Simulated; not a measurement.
C3H6Cl, charge -1, singlet, at the geometry of the source list (a gas-phase anion, which may not be bound at this level). Base run: CCSD/def2-SVP.

The input:
Input:
```yaml
crystal:
  periodic: [false, false, false]
  atoms:
    - {symbol: C, position_ang: [0.04979000, -0.68414400, 0.00000000]}
    - {symbol: C, position_ang: [1.52274800, -0.28696800, 0.00000000]}
    - {symbol: C, position_ang: [-0.84283900, 0.54112100, 0.00000000]}
    - {symbol: H, position_ang: [-0.17910800, -1.29391700, 0.87920100]}
    - {symbol: H, position_ang: [-0.17910800, -1.29391700, -0.87920100]}
    - {symbol: Cl, position_ang: [-2.57564900, 0.09794300, 0.00000000]}
    - {symbol: H, position_ang: [1.77204300, 0.30590400, -0.88473000]}
    - {symbol: H, position_ang: [1.77204300, 0.30590400, 0.88473000]}
    - {symbol: H, position_ang: [-0.66995800, 1.15403600, 0.88646000]}
    - {symbol: H, position_ang: [-0.66995800, 1.15403600, -0.88646000]}
basis:
  gaussian:
    orbitals: def2-SVP
total_charge: -1
magnetization: {spin_polarized: false}
correlation: {method: ccsd}
```

Question: The base was run again with changes. Order these runs by total energy, lowest first: method = rpa | method = ccsd_t | electrons = all | method = mp2.

Answer: method = rpa (ΔE vs base (kcal/mol) -32.68), method = ccsd_t (ΔE vs base (kcal/mol) -11.53), electrons = all (ΔE vs base (kcal/mol) -10.16), method = mp2 (ΔE vs base (kcal/mol) 31.37)

A gas-phase anion may not be bound at this level; its values then depend on the basis.
